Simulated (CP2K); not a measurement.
# GFN2-xTB run of B2PH7 (SMILES B[PH2+][BH3-])

Aim: the vertical ionisation energy of B2PH7 at GFN2-xTB, from 2 runs. 

Program for the calculation: CP2K 2026.2.

## (1) Starting point

B2PH7 has 10 atoms, charge 0, and is taken as a singlet. As SMILES, `B[PH2+][BH3-]`. The coordinates come from a GFN2-xTB relaxation.

Bond lengths: B1–P2 1.835 Å, P2–B3 1.948 Å, B1–H4 1.168 Å, B1–H5 1.167 Å, P2–H6 1.383 Å, P2–H7 1.384 Å, B3–H8 1.189 Å, B3–H9 1.192 Å, B3–H10 1.192 Å. Some angles: B1–P2–B3 109.9°, B1–P2–H6 110.2°, B1–P2–H7 110.2°, B3–P2–H6 113.6°, B3–P2–H7 113.9°, P2–B1–H4 119.5°, P2–B1–H5 119.5°, P2–B3–H8 104.5°, P2–B3–H9 104.7°, P2–B3–H10 104.8°.

## (2) Energy and gradient at GFN2-xTB

run.inp reads:

```
&force_eval
    method QS
    &dft
        # Quickstep
        &qs
            method XTB
            eps_default 1.0E-10
            &xtb
                gfn_type TBLITE
                &tblite
                    method GFN2
                &end tblite
                check_atomic_charges F
            &end xtb
        &end qs
        # cluster boundary conditions
        &poisson
            periodic NONE
            poisson_solver ANALYTIC
        &end poisson
        &scf
            scf_guess ATOMIC
            eps_scf 1.0E-07
            max_scf 150
            added_mos 2
            &diagonalization
                algorithm STANDARD
            &end diagonalization
            &mixing
                method DIRECT_P_MIXING
                alpha 0.4
            &end mixing
            &smear ON
                method FERMI_DIRAC
                electronic_temperature [K] 300
            &end smear
        &end scf
        &print
            &moments
                periodic F
                reference COM
                max_moment 1
            &end moments
            &mo ON
                energies T
                occupation_numbers T
                ndigits 6
                &each
                    qs_scf 0
                &end each
                add_last NUMERIC
            &end mo
            &hirshfeld OFF
            &end hirshfeld
        &end print
    &end dft
    # atoms, cell and kinds
    &subsys
        &cell
            abc 20.2 19.3 19.6
            periodic NONE
        &end cell
        &coord
            UNIT bohr
            B     -2.5276410     0.6093044    -1.8918804
            P      0.2895060     1.3512865    -0.0100911
            B      1.6677211    -1.7310836     1.4559962
            H     -4.4989655     0.5054073    -0.9029300
            H     -2.2968487     0.0093541    -4.0019864
            H     -0.2634278     3.1964528     1.7569918
            H      2.0072482     2.7011745    -1.4463775
            H      3.4632066    -1.0471917     2.6212769
            H      0.0010771    -2.5541538     2.7285567
            H      2.1581428    -3.0405504    -0.3095749
        &end coord
        &topology
            &center_coordinates
            &end center_coordinates
        &end topology
    &end subsys
    # extra output
    &print
        &forces ON
        &end forces
    &end print
&end force_eval
&global
    project_name run
    run_type ENERGY_FORCE
    print_level MEDIUM
&end global
```

The run is started by

```console
$ OMP_NUM_THREADS=1 cp2k.psmp -i run.inp > run.out 2>&1
```

Log:

```text
CP2K| version string:                                       CP2K version 2026.2
[...]
 GLOBAL| Method name                                                        CP2K
[...]
 GLOBAL| Run type                                                   ENERGY_FORCE
[...]
                             - Atoms:                                         10
[...]
                             - Spherical basis functions:                     24
[...]
 Number of electrons:                                                         18
[...]
  *** SCF run converged in    20 steps ***
[...]
  Fermi energy:                                                -0.33231031617531
[...]
 TB_DIPOLE| Moment [Debye]         -1.36155563       2.57343359      -1.37607753
 TB_DIPOLE| Derivative [a.u.]       0.00000000       0.00000000       0.00000000
[...]
 ENERGY| Total FORCE_EVAL ( QS ) energy [hartree]             -8.534969932017340
 FORCES| Atomic forces [hartree/bohr]
 FORCES|   Atom     x               y               z               |f|
 FORCES|      1 -2.31106377E-04  2.92945548E-05  3.66200317E-04   4.34017281E-04
 FORCES|      2 -1.04246853E-04  1.62816769E-04 -8.81274366E-05   2.12469179E-04
 FORCES|      3 -1.10359867E-04 -3.25393296E-04 -5.79597308E-06   3.43647626E-04
 FORCES|      4  2.60936738E-04 -1.23564061E-05 -1.20412434E-04   2.87645296E-04
 FORCES|      5  1.65752990E-05 -3.61902225E-05 -2.20905838E-04   2.24463498E-04
 FORCES|      6  2.10420586E-05  1.11914309E-05 -4.13732704E-05   4.77468728E-05
 FORCES|      7 -2.97898437E-05 -1.12434927E-04  7.84458880E-05   1.40295420E-04
 FORCES|      8  1.22114034E-04  4.43714565E-05  9.27182038E-05   1.59616192E-04
 FORCES|      9  1.14562319E-04  1.01999460E-04 -1.20633017E-04   1.95142870E-04
 FORCES|     10 -5.97275088E-05  1.36701180E-04  5.98835602E-05   1.60750206E-04
 FORCES| Sum     6.13116329E-17  5.98479599E-17  4.07931067E-18
 FORCES| Total atomic force                                       8.57760771E-17
[...]
```

Run time: 1 s. Hardware: 1 thread of Intel Xeon Platinum 8375C at 2.90GHz (Ice Lake), shared host; peak memory 0.19 GiB.

## (3) The doublet cation

mol.inp reads:

```
&GLOBAL
  PROJECT mol
  RUN_TYPE ENERGY_FORCE
  PRINT_LEVEL MEDIUM
&END GLOBAL

&FORCE_EVAL
  METHOD QUICKSTEP
  &DFT
    CHARGE 1
    MULTIPLICITY 2
    SPIN_POLARIZED T
    &QS
      METHOD XTB
      EPS_DEFAULT 1.0E-10
      &XTB
        GFN_TYPE TBLITE
        &TBLITE
          METHOD GFN2
        &END TBLITE
        CHECK_ATOMIC_CHARGES F
      &END XTB
    &END QS
    &POISSON
      PERIODIC NONE
      POISSON_SOLVER ANALYTIC
    &END POISSON
    &SCF
      SCF_GUESS ATOMIC
      EPS_SCF 1.0E-07
      MAX_SCF 150
      ADDED_MOS 8
      &DIAGONALIZATION
        ALGORITHM STANDARD
      &END DIAGONALIZATION
      &MIXING
        METHOD DIRECT_P_MIXING
        ALPHA 0.4
      &END MIXING
      &SMEAR ON
        METHOD FERMI_DIRAC
        ELECTRONIC_TEMPERATURE [K] 300
      &END SMEAR
    &END SCF
    &PRINT
      &MOMENTS
        PERIODIC F
        REFERENCE COM
        MAX_MOMENT 1
      &END MOMENTS
      &MO ON
        ENERGIES T
        OCCUPATION_NUMBERS T
        NDIGITS 6
        &EACH
          QS_SCF 0
        &END EACH
        ADD_LAST NUMERIC
      &END MO
      &HIRSHFELD OFF
      &END HIRSHFELD
    &END PRINT
  &END DFT
  &SUBSYS
    &CELL
      ABC [angstrom] 20.2 19.3 19.6
      PERIODIC NONE
    &END CELL
    &COORD
      UNIT bohr
      B     -2.5276410     0.6093044    -1.8918804
      P      0.2895060     1.3512865    -0.0100911
      B      1.6677211    -1.7310836     1.4559962
      H     -4.4989655     0.5054073    -0.9029300
      H     -2.2968487     0.0093541    -4.0019864
      H     -0.2634278     3.1964528     1.7569918
      H      2.0072482     2.7011745    -1.4463775
      H      3.4632066    -1.0471917     2.6212769
      H      0.0010771    -2.5541538     2.7285567
      H      2.1581428    -3.0405504    -0.3095749
    &END COORD
    &TOPOLOGY
      &CENTER_COORDINATES
      &END CENTER_COORDINATES
    &END TOPOLOGY
  &END SUBSYS
  &PRINT
    &FORCES ON
    &END FORCES
  &END PRINT
&END FORCE_EVAL
```

The run is started by

```console
$ OMP_NUM_THREADS=1 cp2k.psmp mol.inp > mol.out
```

Log:

```text
CP2K| version string:                                       CP2K version 2026.2
[...]
 GLOBAL| Method name                                                        CP2K
[...]
 GLOBAL| Run type                                                   ENERGY_FORCE
[...]
                             - Atoms:                                         10
[...]
                             - Spherical basis functions:                     24
[...]
 Number of electrons:                                                          9
[...]
  *** SCF run converged in    27 steps ***
[...]
  Fermi energy:                                                -0.60374065685123
[...]
 TB_DIPOLE| Moment [Debye]          0.75607512      -0.06133779       0.54209251
 TB_DIPOLE| Derivative [a.u.]       0.00000000       0.00000000       0.00000000
[...]
 ENERGY| Total FORCE_EVAL ( QS ) energy [hartree]             -8.042020461349978
 FORCES| Atomic forces [hartree/bohr]
 FORCES|   Atom     x               y               z               |f|
 FORCES|      1 -1.24433234E-02 -7.01668674E-03 -7.21355398E-03   1.60032981E-02
 FORCES|      2  1.91337364E-02  9.90835695E-03  1.20889215E-02   2.47066272E-02
 FORCES|      3 -2.39558021E-02  4.44097737E-03 -1.75657625E-02   3.00359575E-02
 FORCES|      4  9.58165239E-04  1.63626547E-03  2.50345518E-04   1.91262077E-03
 FORCES|      5  8.33910346E-04  1.55592134E-03 -3.41561625E-05   1.76563425E-03
 FORCES|      6 -2.24795384E-03 -1.49505267E-03  6.97135326E-04   2.78827485E-03
 FORCES|      7 -3.46130651E-04 -2.05786398E-03 -1.94823602E-03   2.85486150E-03
 FORCES|      8  2.97482799E-03  4.09479978E-04  1.95354222E-03   3.58240179E-03
 FORCES|      9  8.56319086E-03 -3.91652265E-03  4.40785269E-03   1.03969492E-02
 FORCES|     10  6.52937907E-03 -3.46487508E-03  7.36391141E-03   1.04338556E-02
 FORCES| Sum    -3.55618313E-17 -1.21430643E-16  2.08166817E-17
 FORCES| Total atomic force                                       1.28231740E-16
[...]
```

Run time: 1.4 s. Hardware: 1 thread of Intel Xeon Platinum 8375C at 2.90GHz (Ice Lake), shared host; peak memory 0.19 GiB.

## (4) What came out

At GFN2-xTB:

```
                                                quantity        value
                             singlet B2PH7: total energy  -8.53497 Eh
singlet B2PH7: dipole moment (from atomic charges alone)       3.22 D
                              singlet B2PH7: HOMO energy    -10.45 eV
                              singlet B2PH7: LUMO energy     -8.15 eV
                            singlet B2PH7: HOMO–LUMO gap      2.30 eV
                 singlet B2PH7: largest force on an atom   0.022 eV/Å
                            doublet cation: total energy  -8.04202 Eh
      doublet cation: HOMO energy (highest over α and β)    -16.47 eV
       doublet cation: LUMO energy (lowest over α and β)    -16.39 eV
                doublet cation: largest force on an atom   1.545 eV/Å
      vertical ionisation energy (to the doublet cation)    13.414 eV
```

The vertical ionisation energy comes to 13.41 eV (1294 kJ/mol). No empirical shift is applied, and without it xTB methods put this difference several eV too high. 
